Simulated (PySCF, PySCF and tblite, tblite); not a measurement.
**C₄H₈O: conformers and averaged spectra**

Aim: find the conformers of C₄H₈O (`C=CCCO`), weigh them, and average their properties.

Programs: PySCF 2.14.0 with density-fitted response routines of our own, and tblite 0.8.0. All values are computed, except where a source is named. Atoms count from 0 throughout.

## 1. The starting structure

13 atoms, charge 0, multiplicity 1; geometry from: MMFF94s geometry.

Bonds of the start (Å): C0–C1 1.34, C0–H5 1.09, C0–H6 1.08, C1–C2 1.50, C1–H7 1.10, C2–C3 1.54, C2–H8 1.09, C2–H9 1.09, C3–H10 1.10, C3–H11 1.10, C3–O4 1.41, O4–H12 0.97.

## 2. GFN2-xTB relaxation, conformer 1

What the job is given:

```
{"job": {"xc": "GFN2-xTB", "basis": "xTB", "kind": "relax"}, "charge": 0, "multiplicity": 1}
C      1.937700     0.526400    -0.256000
C      0.927100     0.083300     0.507100
C     -0.146800    -0.849800     0.040600
C     -1.540100    -0.193300     0.117600
O     -1.697900     0.808600    -0.857100
H      2.007200     0.250700    -1.304500
H      2.693700     1.189900     0.145700
H      0.904600     0.382600     1.567300
H     -0.131400    -1.749200     0.663700
H      0.033200    -1.157600    -0.992200
H     -2.315400    -0.956600    -0.053400
H     -1.723800     0.239700     1.112700
H     -0.952400     1.425800    -0.757200
```

Command:

```bash
$ OMP_NUM_THREADS=1 python ens_run.py task.json out
```

One launch serves the whole session.

The log of the run:

```text
step      E/eV     max force
  0    -453.42538    1.172
  1    -453.44317    0.884
  2    -453.45445    0.238
  3    -453.45944    0.182
  4    -453.46250    0.135
  5    -453.46426    0.105
  6    -453.46570    0.086
  7    -453.46656    0.071
  8    -453.46713    0.055
  9    -453.46757    0.057
 10    -453.46801    0.062
 11    -453.46843    0.067
 12    -453.46875    0.045
 13    -453.46897    0.038
 14    -453.46897    0.038
 15    -453.46905    0.033
 16    -453.46923    0.027
 17    -453.46927    0.024
 18    -453.46938    0.027
 19    -453.46949    0.026
 20    -453.46960    0.029
 21    -453.46975    0.032
 22    -453.46993    0.042
 23    -453.47012    0.047
 24    -453.47030    0.041
 25    -453.47045    0.030
 26    -453.47059    0.032
 27    -453.47073    0.035
 28    -453.47085    0.033
 29    -453.47093    0.026
 30    -453.47100    0.022
 31    -453.47107    0.026
 32    -453.47114    0.030
 33    -453.47123    0.026
 34    -453.47131    0.027
 35    -453.47141    0.026
 36    -453.47152    0.032
 37    -453.47165    0.038
 38    -453.47178    0.036
 39    -453.47189    0.027
 40    -453.47200    0.027
 41    -453.47212    0.029
 42    -453.47223    0.028
 43    -453.47231    0.018
 44    -453.47236    0.017
 45    -453.47241    0.021
 46    -453.47246    0.023
 47    -453.47252    0.020
 48    -453.47256    0.020
 49    -453.47261    0.020
 50    -453.47265    0.020
 51    -453.47268    0.013
 52    -453.47270    0.014
 53    -453.47272    0.015
 54    -453.47275    0.019
 55    -453.47281    0.026
 56    -453.47287    0.023
 57    -453.47292    0.019
 58    -453.47296    0.016
 59    -453.47299    0.015
 60    -453.47304    0.020
 61    -453.47308    0.016
 62    -453.47310    0.009
 63    -453.47311    0.010
 64    -453.47313    0.011
 65    -453.47314    0.013
 66    -453.47316    0.012
 67    -453.47318    0.010
 68    -453.47319    0.012
 69    -453.47321    0.013
 70    -453.47324    0.014
 71    -453.47327    0.015
 72    -453.47330    0.013
 73    -453.47333    0.018
 74    -453.47337    0.019
 75    -453.47342    0.017
 76    -453.47346    0.016
 77    -453.47349    0.018
 78    -453.47352    0.018
 79    -453.47356    0.017
 80    -453.47361    0.020
 81    -453.47367    0.019
 82    -453.47371    0.021
 83    -453.47376    0.022
 84    -453.47382    0.021
 85    -453.47388    0.019
 86    -453.47394    0.017
 87    -453.47398    0.019
 88    -453.47401    0.015
 89    -453.47403    0.009
 90    -453.47404    0.008
 91    -453.47404    0.008
 92    -453.47405    0.007
 93    -453.47406    0.006
 94    -453.47407    0.005
 95    -453.47407    0.003
```

Relaxing gained 0.049 eV and moved the atoms by 0.13 Å on average (rms).

GFN2-xTB relaxation, conformer 2:

What the job is given:

```
{"job": {"xc": "GFN2-xTB", "basis": "xTB", "kind": "relax"}, "charge": 0, "multiplicity": 1}
C     -2.187500    -0.205200    -0.012000
C     -1.099900     0.564000    -0.016600
C      0.245400     0.116000    -0.539100
C      1.311500     0.104100     0.532400
O      2.557500    -0.315500    -0.003900
H     -2.198100    -1.213400    -0.410700
H     -3.133500     0.179300     0.380500
H     -1.147900     1.574400     0.398800
H      0.547900     0.797600    -1.344400
H      0.163700    -0.872800    -1.003400
H      1.447800     1.090700     0.973000
H      1.046500    -0.595800     1.352600
H      2.442200    -1.222800    -0.325000
```

The log of the run:

```text
step      E/eV     max force
  0    -453.38956    1.019
  1    -453.41905    0.377
  2    -453.42741    0.313
  3    -453.43250    0.194
  4    -453.43673    0.150
  5    -453.43974    0.136
  6    -453.44159    0.104
  7    -453.44282    0.077
  8    -453.44366    0.075
  9    -453.44426    0.058
 10    -453.44469    0.047
 11    -453.44506    0.059
 12    -453.44539    0.058
 13    -453.44566    0.038
 14    -453.44566    0.038
 15    -453.44577    0.029
 16    -453.44592    0.038
 17    -453.44599    0.030
 18    -453.44608    0.031
 19    -453.44623    0.031
 20    -453.44635    0.032
 21    -453.44651    0.032
 22    -453.44663    0.030
 23    -453.44674    0.031
 24    -453.44682    0.029
 25    -453.44688    0.022
 26    -453.44693    0.020
 27    -453.44698    0.017
 28    -453.44702    0.019
 29    -453.44706    0.015
 30    -453.44708    0.012
 31    -453.44710    0.012
 32    -453.44712    0.015
 33    -453.44713    0.013
 34    -453.44715    0.009
 35    -453.44716    0.010
 36    -453.44717    0.012
 37    -453.44720    0.017
 38    -453.44722    0.015
 39    -453.44725    0.014
 40    -453.44727    0.014
 41    -453.44730    0.016
 42    -453.44734    0.017
 43    -453.44737    0.016
 44    -453.44740    0.011
 45    -453.44742    0.010
 46    -453.44743    0.010
 47    -453.44745    0.009
 48    -453.44746    0.008
 49    -453.44746    0.007
 50    -453.44747    0.009
 51    -453.44749    0.012
 52    -453.44751    0.012
 53    -453.44753    0.010
 54    -453.44754    0.010
 55    -453.44755    0.008
 56    -453.44756    0.010
 57    -453.44758    0.009
 58    -453.44759    0.007
 59    -453.44759    0.007
 60    -453.44760    0.006
 61    -453.44761    0.006
 62    -453.44761    0.006
 63    -453.44762    0.007
 64    -453.44762    0.005
 65    -453.44763    0.006
 66    -453.44764    0.007
 67    -453.44764    0.005
 68    -453.44765    0.004
 69    -453.44765    0.005
 70    -453.44765    0.005
 71    -453.44765    0.003
```

Relaxing gained 0.058 eV and moved the atoms by 0.05 Å on average (rms).

GFN2-xTB relaxation, conformer 3:

What the job is given:

```
{"job": {"xc": "GFN2-xTB", "basis": "xTB", "kind": "relax"}, "charge": 0, "multiplicity": 1}
C      2.037700    -0.299000     0.227300
C      0.834600    -0.595300    -0.316000
C     -0.087500     0.407300    -0.910600
C     -1.375300     0.603800    -0.104000
O     -2.199600    -0.565100    -0.146300
H      2.390500     0.724500     0.265600
H      2.669800    -1.069400     0.633300
H      0.533100    -1.636800    -0.332500
H     -0.345500     0.067500    -1.923800
H      0.401800     1.379300    -1.007000
H     -1.161000     0.822400     0.952200
H     -1.959200     1.424500    -0.505500
H     -1.743800    -1.263100     0.349100
```

The log of the run:

```text
step      E/eV     max force
  0    -453.36158    2.120
  1    -453.38937    1.809
  2    -453.41470    0.258
  3    -453.41822    0.214
  4    -453.42509    0.155
  5    -453.42703    0.139
  6    -453.42949    0.114
  7    -453.43039    0.094
  8    -453.43118    0.062
  9    -453.43161    0.050
 10    -453.43197    0.045
 11    -453.43228    0.053
 12    -453.43263    0.055
 13    -453.43291    0.052
 14    -453.43310    0.045
 15    -453.43322    0.037
 16    -453.43322    0.037
 17    -453.43329    0.036
 18    -453.43348    0.032
 19    -453.43354    0.031
 20    -453.43366    0.030
 21    -453.43374    0.025
 22    -453.43383    0.024
 23    -453.43393    0.028
 24    -453.43402    0.030
 25    -453.43412    0.028
 26    -453.43422    0.026
 27    -453.43431    0.026
 28    -453.43438    0.028
 29    -453.43443    0.023
 30    -453.43447    0.017
 31    -453.43451    0.020
 32    -453.43455    0.016
 33    -453.43457    0.009
 34    -453.43458    0.009
 35    -453.43459    0.008
 36    -453.43461    0.010
 37    -453.43461    0.009
 38    -453.43462    0.006
 39    -453.43462    0.005
 40    -453.43463    0.005
 41    -453.43463    0.006
 42    -453.43463    0.005
 43    -453.43464    0.005
 44    -453.43464    0.004
```

The energy fell by 0.073 eV, and the atoms moved 0.04 Å (root mean square).

## 3. GFN2-xTB relaxation, conformer 4

What the job is given:

```
{"job": {"xc": "GFN2-xTB", "basis": "xTB", "kind": "relax"}, "charge": 0, "multiplicity": 1}
C      2.159600    -0.468500    -0.183100
C      0.919400    -0.404900     0.341900
C     -0.072700     0.663900     0.054100
C     -1.400400     0.102300    -0.482700
O     -2.095900    -0.621700     0.551500
H      2.501300     0.281500    -0.886600
H      2.830900    -1.269600     0.072400
H      0.622000    -1.180300     1.055500
H      0.325900     1.366500    -0.687200
H     -0.269100     1.226000     0.980000
H     -2.055000     0.902700    -0.818800
H     -1.236100    -0.587600    -1.314800
H     -2.234500    -0.009900     1.300100
```

The log of the run:

```text
step      E/eV     max force
  0    -453.35197    1.760
  1    -453.39002    1.453
  2    -453.41062    0.356
  3    -453.41568    0.271
  4    -453.42166    0.150
  5    -453.42325    0.111
  6    -453.42538    0.117
  7    -453.42668    0.103
  8    -453.42768    0.072
  9    -453.42822    0.060
 10    -453.42864    0.058
 11    -453.42898    0.053
 12    -453.42927    0.045
 13    -453.42948    0.029
 14    -453.42948    0.029
 15    -453.42957    0.025
 16    -453.42978    0.034
 17    -453.42985    0.039
 18    -453.42996    0.050
 19    -453.43015    0.028
 20    -453.43022    0.026
 21    -453.43034    0.027
 22    -453.43045    0.037
 23    -453.43057    0.030
 24    -453.43066    0.022
 25    -453.43073    0.027
 26    -453.43081    0.027
 27    -453.43090    0.033
 28    -453.43097    0.026
 29    -453.43102    0.013
 30    -453.43105    0.014
 31    -453.43107    0.014
 32    -453.43111    0.021
 33    -453.43117    0.026
 34    -453.43124    0.027
 35    -453.43133    0.033
 36    -453.43143    0.029
 37    -453.43152    0.024
 38    -453.43157    0.020
 39    -453.43161    0.015
 40    -453.43163    0.017
 41    -453.43166    0.018
 42    -453.43170    0.018
 43    -453.43174    0.017
 44    -453.43177    0.016
 45    -453.43181    0.018
 46    -453.43185    0.022
 47    -453.43190    0.023
 48    -453.43194    0.019
 49    -453.43197    0.013
 50    -453.43200    0.015
 51    -453.43203    0.013
 52    -453.43204    0.009
 53    -453.43205    0.008
 54    -453.43206    0.007
 55    -453.43206    0.008
 56    -453.43207    0.007
 57    -453.43207    0.006
 58    -453.43208    0.005
 59    -453.43208    0.004
```

Gain 0.080 eV; displacement 0.06 Å root mean square.

## 4. Shieldings, conformer 1: PBE0/pcSseg-1 in dimethylsulfoxide

What the job is given:

```
{"job": {"xc": "PBE0", "basis": "pcSseg-1", "solvent": "dimethylsulfoxide", "kind": "nmr", "pop": true}, "charge": 0, "multiplicity": 1}
C      1.815272     0.589662    -0.276233
C      0.942835     0.021484     0.536396
C     -0.141823    -0.907278     0.089781
C     -1.494965    -0.178361     0.097947
O     -1.558640     0.838879    -0.869177
H      1.827216     0.375118    -1.332866
H      2.564450     1.277705     0.077599
H      0.947844     0.255459     1.593613
H     -0.203926    -1.764984     0.761657
H      0.057178    -1.262252    -0.922679
H     -2.300445    -0.873412    -0.149385
H     -1.684441     0.233797     1.101148
H     -0.774945     1.394669    -0.773512
```

The log of the run:

```text
coarse grid: 10392 points
cycle   1  E = -232.0226129506  dE =  4.802e-01  |g| = 6.165e-01  |ddm| = 2.997e+00
cycle   2  E = -231.9831589013  dE =  3.945e-02  |g| = 7.930e-01  |ddm| = 9.502e-01
cycle   3  E = -232.0951940312  dE = -1.120e-01  |g| = 6.851e-02  |ddm| = 5.736e-01
cycle   4  E = -232.0960670186  dE = -8.730e-04  |g| = 2.388e-02  |ddm| = 6.178e-02
cycle   5  E = -232.0962020553  dE = -1.350e-04  |g| = 4.899e-03  |ddm| = 2.089e-02
cycle   6  E = -232.0962059653  dE = -3.910e-06  |g| = 2.569e-03  |ddm| = 4.987e-03
final grid: 99016 points
cycle   7  E = -232.1370764649  dE = -2.606e-05  |g| = 9.972e-03  |ddm| = 2.330e-02
cycle   8  E = -232.1370572119  dE =  1.925e-05  |g| = 1.384e-02  |ddm| = 1.623e-02
cycle   9  E = -232.1370986376  dE = -4.143e-05  |g| = 1.266e-03  |ddm| = 9.414e-03
cycle  10  E = -232.1370990181  dE = -3.805e-07  |g| = 1.569e-04  |ddm| = 9.317e-04
cycle  11  E = -232.1370990219  dE = -3.845e-09  |g| = 9.807e-05  |ddm| = 1.648e-04
cycle  12  E = -232.1370990239  dE = -1.984e-09  |g| = 1.596e-05  |ddm| = 7.121e-05
cycle  13  E = -232.1370990239  dE = -5.224e-11  |g| = 2.151e-06  |ddm| = 1.375e-05
converged SCF energy = -232.1370990239

GIAO shielding tensors (ppm)
atom      isotropic    diamagn.    paramagn.     s11        s22        s33       span
  0 C       61.099     255.020    -193.921    -53.325     78.131    158.491    211.816
  1 C       40.873     257.983    -217.110    -77.784     41.060    159.343    237.127
  2 C      144.334     248.574    -104.240    135.044    144.985    152.973     17.928
  3 C      123.424     244.160    -120.736     99.686    113.736    156.849     57.163
  4 O      312.191     392.308     -80.118    285.732    317.372    333.469     47.737
  5 H       26.101      31.606      -5.505     22.520     25.610     30.174      7.654
  6 H       26.102      29.732      -3.630     23.157     25.332     29.818      6.661
  7 H       25.393      32.080      -6.687     23.320     25.526     27.335      4.015
  8 H       29.122      30.316      -1.194     25.282     27.333     34.751      9.469
  9 H       29.513      31.603      -2.089     26.106     28.552     33.882      7.777
 10 H       27.778      28.858      -1.080     23.540     27.265     32.528      8.988
 11 H       27.958      29.911      -1.953     23.149     27.145     33.580     10.431
 12 H       30.012      33.514      -3.501     20.012     28.741     41.284     21.273
```

It took 9.5 s on 1 thread of AMD EPYC 7B13, shared host.

This run: HOMO -7.46 eV, LUMO 0.30 eV; dipole 1.99 D.

(Continued in part 2 of 3.)
